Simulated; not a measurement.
## Molecular dynamics of BH₆P

Input:

```yaml
crystal:
  periodic: [false, false, false]
  atoms:
    - { symbol: B, position_ang: [-0.071338, -0.28039, 0.188721] }
    - { symbol: H, position_ang: [0.12394, 0.485065, 1.162465] }
    - { symbol: H, position_ang: [0.805796, -0.152202, -0.612393] }
    - { symbol: H, position_ang: [-1.248773, -0.192474, -0.030855] }
    - { symbol: P, position_ang: [-0.139919, -2.358261, 0.818931] }
    - { symbol: H, position_ang: [-0.087068, -2.602025, -0.586216] }
    - { symbol: H, position_ang: [1.265201, -2.608671, 0.959378] }
    - { symbol: H, position_ang: [0.249161, -0.713441, 1.34227] }
basis:
  gaussian: { orbitals: def2-TZVP }
hamiltonian:
  xc: pbe
md:
  timestep: 0.5
  n_steps: 200
  ensemble: nve
  temperature: 300.0
  initial_velocities: maxwell_boltzmann
  seed: 11420
```

Run as:

```bash
$ dft run input.yaml --threads 2 --pin off --max-ram 3072MiB --backend cpu --events-out ev --progress --plain --runs-dir out
```

It starts at the highest image of a converged band. Of that band: The profile has 3 maxima (images 2, 5, 7) with wells between them (images 4, 6): this band takes more than one step, which may be the mechanism or a detour left from its start path. A structure lower than the last end lies on the path between it and the top, so the climb from that side starts below the end, which may itself be a saddle point or a shallow side well. A vibrational analysis at the climbing image gives one clearly imaginary mode, 631i cm⁻¹: a first-order saddle point.

Output, in part (one step line in 3, the closing report, with atoms numbered from 0):

```
md step     0: t =     0.00 fs  T =   300.0 K  F+E_penalty+E_count = -10055.65516753 eV  E_kin = 0.232668 eV  conserved = -10055.42249953 eV  (27 SCF iters)
md step     3: t =     1.50 fs  T =   266.5 K  F+E_penalty+E_count = -10055.62903676 eV  E_kin = 0.206692 eV  conserved = -10055.42234455 eV  (29 SCF iters)
md step     6: t =     3.00 fs  T =   192.1 K  F+E_penalty+E_count = -10055.57103992 eV  E_kin = 0.148972 eV  conserved = -10055.42206796 eV  (29 SCF iters)
md step     9: t =     4.50 fs  T =   123.6 K  F+E_penalty+E_count = -10055.51784184 eV  E_kin = 0.095894 eV  conserved = -10055.42194772 eV  (30 SCF iters)
md step    12: t =     6.00 fs  T =    83.9 K  F+E_penalty+E_count = -10055.48703806 eV  E_kin = 0.065053 eV  conserved = -10055.42198555 eV  (30 SCF iters)
md step    15: t =     7.50 fs  T =    68.5 K  F+E_penalty+E_count = -10055.47518196 eV  E_kin = 0.053161 eV  conserved = -10055.42202078 eV  (30 SCF iters)
md step    18: t =     9.00 fs  T =    73.4 K  F+E_penalty+E_count = -10055.47884030 eV  E_kin = 0.056896 eV  conserved = -10055.42194467 eV  (27 SCF iters)
md step    21: t =    10.50 fs  T =   110.9 K  F+E_penalty+E_count = -10055.50786267 eV  E_kin = 0.085975 eV  conserved = -10055.42188793 eV  (29 SCF iters)
md step    24: t =    12.00 fs  T =   187.4 K  F+E_penalty+E_count = -10055.56741741 eV  E_kin = 0.145321 eV  conserved = -10055.42209671 eV  (29 SCF iters)
md step    27: t =    13.50 fs  T =   267.3 K  F+E_penalty+E_count = -10055.62976204 eV  E_kin = 0.207328 eV  conserved = -10055.42243383 eV  (29 SCF iters)
md step    30: t =    15.00 fs  T =   296.2 K  F+E_penalty+E_count = -10055.65228025 eV  E_kin = 0.229737 eV  conserved = -10055.42254349 eV  (29 SCF iters)
md step    33: t =    16.50 fs  T =   257.5 K  F+E_penalty+E_count = -10055.62206720 eV  E_kin = 0.199715 eV  conserved = -10055.42235186 eV  (29 SCF iters)
md step    36: t =    18.00 fs  T =   187.6 K  F+E_penalty+E_count = -10055.56749310 eV  E_kin = 0.145488 eV  conserved = -10055.42200516 eV  (29 SCF iters)
md step    39: t =    19.50 fs  T =   147.1 K  F+E_penalty+E_count = -10055.53591298 eV  E_kin = 0.114087 eV  conserved = -10055.42182569 eV  (29 SCF iters)
md step    42: t =    21.00 fs  T =   165.3 K  F+E_penalty+E_count = -10055.55025353 eV  E_kin = 0.128222 eV  conserved = -10055.42203179 eV  (29 SCF iters)
md step    45: t =    22.50 fs  T =   210.2 K  F+E_penalty+E_count = -10055.58533618 eV  E_kin = 0.163050 eV  conserved = -10055.42228586 eV  (29 SCF iters)
md step    48: t =    24.00 fs  T =   240.4 K  F+E_penalty+E_count = -10055.60865919 eV  E_kin = 0.186407 eV  conserved = -10055.42225250 eV  (29 SCF iters)
md step    51: t =    25.50 fs  T =   255.6 K  F+E_penalty+E_count = -10055.62040259 eV  E_kin = 0.198245 eV  conserved = -10055.42215710 eV  (29 SCF iters)
md step    54: t =    27.00 fs  T =   267.4 K  F+E_penalty+E_count = -10055.62962564 eV  E_kin = 0.207405 eV  conserved = -10055.42222087 eV  (29 SCF iters)
md step    57: t =    28.50 fs  T =   266.1 K  F+E_penalty+E_count = -10055.62861035 eV  E_kin = 0.206353 eV  conserved = -10055.42225688 eV  (30 SCF iters)
md step    60: t =    30.00 fs  T =   246.5 K  F+E_penalty+E_count = -10055.61333136 eV  E_kin = 0.191212 eV  conserved = -10055.42211968 eV  (30 SCF iters)
md step    63: t =    31.50 fs  T =   231.7 K  F+E_penalty+E_count = -10055.60164816 eV  E_kin = 0.179716 eV  conserved = -10055.42193257 eV  (30 SCF iters)
md step    66: t =    33.00 fs  T =   252.7 K  F+E_penalty+E_count = -10055.61790274 eV  E_kin = 0.195994 eV  conserved = -10055.42190891 eV  (29 SCF iters)
md step    69: t =    34.50 fs  T =   312.4 K  F+E_penalty+E_count = -10055.66448093 eV  E_kin = 0.242321 eV  conserved = -10055.42215966 eV  (29 SCF iters)
md step    72: t =    36.00 fs  T =   368.5 K  F+E_penalty+E_count = -10055.70832273 eV  E_kin = 0.285761 eV  conserved = -10055.42256166 eV  (29 SCF iters)
md step    75: t =    37.50 fs  T =   359.4 K  F+E_penalty+E_count = -10055.70146841 eV  E_kin = 0.278773 eV  conserved = -10055.42269532 eV  (29 SCF iters)
md step    78: t =    39.00 fs  T =   279.0 K  F+E_penalty+E_count = -10055.63849872 eV  E_kin = 0.216356 eV  conserved = -10055.42214283 eV  (29 SCF iters)
md step    81: t =    40.50 fs  T =   227.8 K  F+E_penalty+E_count = -10055.59819316 eV  E_kin = 0.176645 eV  conserved = -10055.42154774 eV  (28 SCF iters)
md step    84: t =    42.00 fs  T =   294.8 K  F+E_penalty+E_count = -10055.65071601 eV  E_kin = 0.228599 eV  conserved = -10055.42211654 eV  (29 SCF iters)
md step    87: t =    43.50 fs  T =   393.7 K  F+E_penalty+E_count = -10055.72812488 eV  E_kin = 0.305316 eV  conserved = -10055.42280874 eV  (29 SCF iters)
md step    90: t =    45.00 fs  T =   408.6 K  F+E_penalty+E_count = -10055.73949934 eV  E_kin = 0.316896 eV  conserved = -10055.42260319 eV  (29 SCF iters)
md step    93: t =    46.50 fs  T =   355.9 K  F+E_penalty+E_count = -10055.69816769 eV  E_kin = 0.276017 eV  conserved = -10055.42215057 eV  (29 SCF iters)
md step    96: t =    48.00 fs  T =   304.2 K  F+E_penalty+E_count = -10055.65794451 eV  E_kin = 0.235934 eV  conserved = -10055.42201052 eV  (30 SCF iters)
md step    99: t =    49.50 fs  T =   279.1 K  F+E_penalty+E_count = -10055.63853356 eV  E_kin = 0.216422 eV  conserved = -10055.42211176 eV  (30 SCF iters)
md step   102: t =    51.00 fs  T =   266.7 K  F+E_penalty+E_count = -10055.62899472 eV  E_kin = 0.206864 eV  conserved = -10055.42213068 eV  (30 SCF iters)
md step   105: t =    52.50 fs  T =   264.8 K  F+E_penalty+E_count = -10055.62735369 eV  E_kin = 0.205363 eV  conserved = -10055.42199082 eV  (28 SCF iters)
md step   108: t =    54.00 fs  T =   292.0 K  F+E_penalty+E_count = -10055.64859392 eV  E_kin = 0.226502 eV  conserved = -10055.42209186 eV  (28 SCF iters)
md step   111: t =    55.50 fs  T =   329.3 K  F+E_penalty+E_count = -10055.67800043 eV  E_kin = 0.255404 eV  conserved = -10055.42259673 eV  (28 SCF iters)
md step   114: t =    57.00 fs  T =   306.1 K  F+E_penalty+E_count = -10055.66007981 eV  E_kin = 0.237399 eV  conserved = -10055.42268122 eV  (26 SCF iters)
md step   117: t =    58.50 fs  T =   228.2 K  F+E_penalty+E_count = -10055.59885634 eV  E_kin = 0.177016 eV  conserved = -10055.42184048 eV  (28 SCF iters)
md step   120: t =    60.00 fs  T =   225.5 K  F+E_penalty+E_count = -10055.59656613 eV  E_kin = 0.174856 eV  conserved = -10055.42171045 eV  (28 SCF iters)
md step   123: t =    61.50 fs  T =   317.0 K  F+E_penalty+E_count = -10055.66841452 eV  E_kin = 0.245853 eV  conserved = -10055.42256122 eV  (28 SCF iters)
md step   126: t =    63.00 fs  T =   371.0 K  F+E_penalty+E_count = -10055.71052857 eV  E_kin = 0.287708 eV  conserved = -10055.42282089 eV  (28 SCF iters)
md step   129: t =    64.50 fs  T =   328.0 K  F+E_penalty+E_count = -10055.67683846 eV  E_kin = 0.254356 eV  conserved = -10055.42248208 eV  (28 SCF iters)
md step   132: t =    66.00 fs  T =   235.9 K  F+E_penalty+E_count = -10055.60495052 eV  E_kin = 0.182934 eV  conserved = -10055.42201677 eV  (28 SCF iters)
md step   135: t =    67.50 fs  T =   173.9 K  F+E_penalty+E_count = -10055.55659784 eV  E_kin = 0.134859 eV  conserved = -10055.42173929 eV  (28 SCF iters)
md step   138: t =    69.00 fs  T =   189.7 K  F+E_penalty+E_count = -10055.56899194 eV  E_kin = 0.147138 eV  conserved = -10055.42185433 eV  (28 SCF iters)
md step   141: t =    70.50 fs  T =   263.5 K  F+E_penalty+E_count = -10055.62663042 eV  E_kin = 0.204345 eV  conserved = -10055.42228546 eV  (28 SCF iters)
md step   144: t =    72.00 fs  T =   321.3 K  F+E_penalty+E_count = -10055.67193558 eV  E_kin = 0.249179 eV  conserved = -10055.42275621 eV  (27 SCF iters)
md step   147: t =    73.50 fs  T =   292.2 K  F+E_penalty+E_count = -10055.64931824 eV  E_kin = 0.226629 eV  conserved = -10055.42268949 eV  (28 SCF iters)
md step   150: t =    75.00 fs  T =   206.5 K  F+E_penalty+E_count = -10055.58190482 eV  E_kin = 0.160116 eV  conserved = -10055.42178858 eV  (27 SCF iters)
md step   153: t =    76.50 fs  T =   205.3 K  F+E_penalty+E_count = -10055.58097942 eV  E_kin = 0.159260 eV  conserved = -10055.42171952 eV  (27 SCF iters)
md step   156: t =    78.00 fs  T =   297.1 K  F+E_penalty+E_count = -10055.65314771 eV  E_kin = 0.230456 eV  conserved = -10055.42269145 eV  (28 SCF iters)
md step   159: t =    79.50 fs  T =   333.2 K  F+E_penalty+E_count = -10055.68126114 eV  E_kin = 0.258448 eV  conserved = -10055.42281311 eV  (28 SCF iters)
md step   162: t =    81.00 fs  T =   273.8 K  F+E_penalty+E_count = -10055.63463247 eV  E_kin = 0.212333 eV  conserved = -10055.42229964 eV  (28 SCF iters)
md step   165: t =    82.50 fs  T =   191.5 K  F+E_penalty+E_count = -10055.57043343 eV  E_kin = 0.148502 eV  conserved = -10055.42193180 eV  (28 SCF iters)
md step   168: t =    84.00 fs  T =   149.0 K  F+E_penalty+E_count = -10055.53745185 eV  E_kin = 0.115590 eV  conserved = -10055.42186164 eV  (29 SCF iters)
md step   171: t =    85.50 fs  T =   161.3 K  F+E_penalty+E_count = -10055.54707725 eV  E_kin = 0.125119 eV  conserved = -10055.42195803 eV  (29 SCF iters)
md step   174: t =    87.00 fs  T =   211.3 K  F+E_penalty+E_count = -10055.58602574 eV  E_kin = 0.163853 eV  conserved = -10055.42217251 eV  (28 SCF iters)
md step   177: t =    88.50 fs  T =   260.0 K  F+E_penalty+E_count = -10055.62415467 eV  E_kin = 0.201644 eV  conserved = -10055.42251117 eV  (28 SCF iters)
md step   180: t =    90.00 fs  T =   256.0 K  F+E_penalty+E_count = -10055.62113314 eV  E_kin = 0.198516 eV  conserved = -10055.42261763 eV  (28 SCF iters)
md step   183: t =    91.50 fs  T =   198.1 K  F+E_penalty+E_count = -10055.57567752 eV  E_kin = 0.153661 eV  conserved = -10055.42201607 eV  (27 SCF iters)
md step   186: t =    93.00 fs  T =   185.2 K  F+E_penalty+E_count = -10055.56538158 eV  E_kin = 0.143653 eV  conserved = -10055.42172904 eV  (27 SCF iters)
md step   189: t =    94.50 fs  T =   256.9 K  F+E_penalty+E_count = -10055.62166991 eV  E_kin = 0.199206 eV  conserved = -10055.42246350 eV  (27 SCF iters)
md step   192: t =    96.00 fs  T =   304.3 K  F+E_penalty+E_count = -10055.65873472 eV  E_kin = 0.235980 eV  conserved = -10055.42275508 eV  (28 SCF iters)
md step   195: t =    97.50 fs  T =   268.9 K  F+E_penalty+E_count = -10055.63091293 eV  E_kin = 0.208511 eV  conserved = -10055.42240230 eV  (27 SCF iters)
md step   198: t =    99.00 fs  T =   197.8 K  F+E_penalty+E_count = -10055.57541189 eV  E_kin = 0.153370 eV  conserved = -10055.42204202 eV  (28 SCF iters)
md step   200: t =   100.00 fs  T =   161.9 K  F+E_penalty+E_count = -10055.54743529 eV  E_kin = 0.125529 eV  conserved = -10055.42190655 eV  (27 SCF iters)
Total energy: -10055.54747830 eV, -369.5345539327 hartree
Atom 0 at    -0.087414     0.412332     0.054001 Å, force     0.222318    -0.861848     0.133021 eV/Å
Atom 1 at     0.133613     0.804876     1.183488 Å, force     0.087064     0.078849    -0.415616 eV/Å
Atom 2 at     0.776116     0.245959    -0.803960 Å, force    -0.231824     0.359349     0.393956 eV/Å
Atom 3 at    -1.219686     0.166719    -0.254857 Å, force    -0.124319     0.251109    -0.093693 eV/Å
Atom 4 at    -0.140415    -2.597932     0.892765 Å, force    -0.053859     1.708624    -0.745171 eV/Å
Atom 5 at     0.087558    -3.053249    -0.454031 Å, force     0.163249    -0.153739     0.246075 eV/Å
Atom 6 at     1.172665    -2.835982     1.366332 Å, force     0.371979    -0.175941    -0.107267 eV/Å
Atom 7 at     0.345644    -1.176358     0.373684 Å, force    -0.434607    -1.206403     0.588696 eV/Å
Dipole moment:     0.127032    -0.329396     0.013491 e Å
```

All steps were run. The conserved energy stayed within 0.12 meV per atom of its start (net change 0.074 meV per atom), so the integration is sound. A run of 0.1 ps of so small a system gives no equilibrium averages. The orbitals stay closed-shell, which can raise the energy where a bond breaks towards radicals; this wasn't checked here.

Between its relaxed ends the band would form B1–P5, H2–H8 and break B1–H2, P5–H8. These pairs go: B1–P5 2.17 → 3.13 Å, H2–H8 1.22 → 2.15 Å, B1–H2 1.25 → 1.22 Å, P5–H8 1.77 → 1.59 Å. In the last frame they stand as before the step (other bonds may differ from the relaxed reactants and products). Also parted: B1–H8 1.27 → 1.68 Å. It ends as BH3 + H3P. Pairs count as bonded within 1.25 times the sum of covalent radii (0.12 Å more for H–H).

Last frame:

```xyz
8
Properties=species:S:1:pos:R:3
B -0.087 0.412 0.054
H 0.134 0.805 1.183
H 0.776 0.246 -0.804
H -1.220 0.167 -0.255
P -0.140 -2.598 0.893
H 0.088 -3.053 -0.454
H 1.173 -2.836 1.366
H 0.346 -1.176 0.374
```

The run took 3.6 min on 2 threads of Arm Neoverse V1 (shared host), peak memory 0.14 GiB.
